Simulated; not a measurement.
# B3LYP/6-31G(d) (Cartesian functions) run of Si2H6O (SMILES O[SiH2][SiH3])

Aim: the vertical ionisation energy of Si2H6O at B3LYP/6-31G* (Cartesian functions), from 2 runs. 

The calculation is run with an electronic-structure code.

30 further runs of the same task are left out: 30 set aside as unsound or not needed.

## (1) The structure to begin with

The species is Si2H6O (9 atoms), meant as a singlet with charge 0. As SMILES, `O[SiH2][SiH3]`. The shape is that of a PBE0-D4/def2-TZVP optimisation. This is one conformer, not always the lowest.

Bond lengths: O1–Si2 1.654 Å, Si2–Si3 2.347 Å, O1–H4 0.958 Å, Si2–H5 1.493 Å, Si2–H6 1.484 Å, Si3–H7 1.489 Å, Si3–H8 1.491 Å, Si3–H9 1.488 Å. Some angles: O1–Si2–Si3 112.4°, O1–Si2–H5 111.3°, O1–Si2–H6 105.5°, Si3–Si2–H5 108.5°, Si3–Si2–H6 110.6°, Si2–O1–H4 117.6°, Si2–Si3–H7 110.0°, Si2–Si3–H8 110.1°, Si2–Si3–H9 111.4°, H5–Si2–H6 108.5°.

## (2) The energy at B3LYP/6-31G(d) (Cartesian functions)

input.yaml reads:

```yaml
crystal:
  periodic: [false, false, false]
  atoms:
    - {symbol: O, position_ang: [-1.609000, 1.039900, -0.762000]}
    - {symbol: Si, position_ang: [0.004800, 0.933100, -0.415900]}
    - {symbol: Si, position_ang: [0.544200, -1.038400, 0.738600]}
    - {symbol: H, position_ang: [-1.996600, 0.341400, -1.290800]}
    - {symbol: H, position_ang: [0.830600, 0.994500, -1.657800]}
    - {symbol: H, position_ang: [0.311400, 2.125200, 0.413000]}
    - {symbol: H, position_ang: [2.012900, -1.104800, 0.974500]}
    - {symbol: H, position_ang: [0.146200, -2.228200, -0.066200]}
    - {symbol: H, position_ang: [-0.156000, -1.109100, 2.049500]}
basis:
  gaussian:
    orbitals: "6-31G*"
total_charge: 0
hamiltonian:
  xc: {name: B3LYP}
accuracy: high
output:
  orbitals: {seedname: orbitals}
```

Launch:

```sh
dft run input.yaml --threads 1 --pin off --max-ram 3480MiB --events-out events.jsonl --progress --plain --runs-dir runs
```

The log of the run:

```text
Warning: RAYON_NUM_THREADS=1 ignored (pool sized by the plan → 1); use --threads N
Functional definition: B3LYP
  name "B3LYP"
  parameter a0 = 0.2
  parameter ax = 0.72
  parameter ac = 0.81
  exchange = (1 - a0 - ax)*slater_x + ax*b88_x + a0*exact_x
  correlation = (1 - ac)*vwn_rpa_c + ac*lyp_c
1437 factors; integrals over basis functions are off by at most 3.5e-9 eV
mean field evaluation 1: about -17896.4370 eV, gradient 4.9e1 eV
mean field evaluation 2: about -17886.7969 eV, gradient 8.7e1 eV
mean field evaluation 4: about -17900.5806 eV, gradient 1.4e0 eV
mean field evaluation 8: about -17900.7370 eV, gradient 5.6e-2 eV
mean field evaluation 16: about -17900.7370 eV, gradient 1.9e-6 eV
mean field -17900.73704564 eV, -657.8399528717 hartree, gradient 7.4e-8 eV, S^2 0.000000; 0 other end points of the search recorded, 0 dependent functions left out
reference -17900.73708924 eV, -657.8399544743 hartree; 21, 21 occupied and 44, 44 virtual orbitals, 1437 factors
Total energy: -17900.73708924 eV, -657.8399544743 hartree
```

It took 5.7 s on 1 thread of Arm Neoverse V1, shared host; peak memory 0.19 GiB.

## (3) The doublet cation

run.yaml reads:

```yaml
crystal:
  periodic: [false, false, false]
  atoms:
    - {symbol: O, position_ang: [-1.609000, 1.039900, -0.762000]}
    - {symbol: Si, position_ang: [0.004800, 0.933100, -0.415900]}
    - {symbol: Si, position_ang: [0.544200, -1.038400, 0.738600]}
    - {symbol: H, position_ang: [-1.996600, 0.341400, -1.290800]}
    - {symbol: H, position_ang: [0.830600, 0.994500, -1.657800]}
    - {symbol: H, position_ang: [0.311400, 2.125200, 0.413000]}
    - {symbol: H, position_ang: [2.012900, -1.104800, 0.974500]}
    - {symbol: H, position_ang: [0.146200, -2.228200, -0.066200]}
    - {symbol: H, position_ang: [-0.156000, -1.109100, 2.049500]}
basis:
  gaussian: {orbitals: "6-31G*"}
total_charge: 1
magnetization: {spin_polarized: true, initial_magnetization: 1}
hamiltonian: {xc: {name: B3LYP}}
accuracy: high
output: {orbitals: {seedname: orbitals}}
```

Launch:

```sh
dft run run.yaml --threads 1 --pin off --max-ram 3480MiB --events-out events.jsonl --progress --plain --runs-dir runs
```

The log of the run:

```text
Warning: RAYON_NUM_THREADS=1 ignored (pool sized by the plan → 1); use --threads N
Functional definition: B3LYP
  name "B3LYP"
  parameter a0 = 0.2
  parameter ax = 0.72
  parameter ac = 0.81
  exchange = (1 - a0 - ax)*slater_x + ax*b88_x + a0*exact_x
  correlation = (1 - ac)*vwn_rpa_c + ac*lyp_c
1434 factors; integrals over basis functions are off by at most 4.0e-9 eV
mean field evaluation 1: about -17879.9892 eV, gradient 5.4e1 eV
mean field evaluation 2: about -17806.2794 eV, gradient 1.3e2 eV
mean field evaluation 4: about -17890.2623 eV, gradient 9.4e0 eV
mean field evaluation 8: about -17890.8986 eV, gradient 9.9e-1 eV
mean field evaluation 16: about -17890.9046 eV, gradient 6.5e-4 eV
mean field evaluation 32: about -17890.9046 eV, gradient 2.1e-8 eV
mean field -17890.90458185 eV, -657.4786164923 hartree, gradient 2.1e-8 eV, S^2 0.754517; 2 other end points of the search recorded, 0 dependent functions left out
reference -17890.90462377 eV, -657.4786180329 hartree; 21, 20 occupied and 44, 45 virtual orbitals, 1434 factors
Total energy: -17890.90462377 eV, -657.4786180329 hartree
```

Wall time 13 s (1 thread of Arm Neoverse V1, shared host); peak memory 0.29 GiB.

## (4) Outcome

At B3LYP/6-31G* (Cartesian functions):

| quantity | value |
| --- | --- |
| singlet Si2H6O: total energy | -657.83995 Eh |
| singlet Si2H6O: HOMO energy | -7.48 eV |
| singlet Si2H6O: LUMO energy | -0.30 eV |
| singlet Si2H6O: HOMO–LUMO gap | 7.18 eV |
| doublet cation: total energy | -657.47862 Eh |
| doublet cation: HOMO energy (highest over α and β) | -14.68 eV |
| doublet cation: LUMO energy (lowest over α and β) | -12.18 eV |
| doublet cation: ⟨S²⟩ | 0.755 |
| vertical ionisation energy (to the doublet cation) | 9.832 eV |

**Reading.** The vertical ionisation energy comes to 9.83 eV (949 kJ/mol). The negative HOMO energy of the first species, 7.48 eV, lies 2.36 eV below that difference.
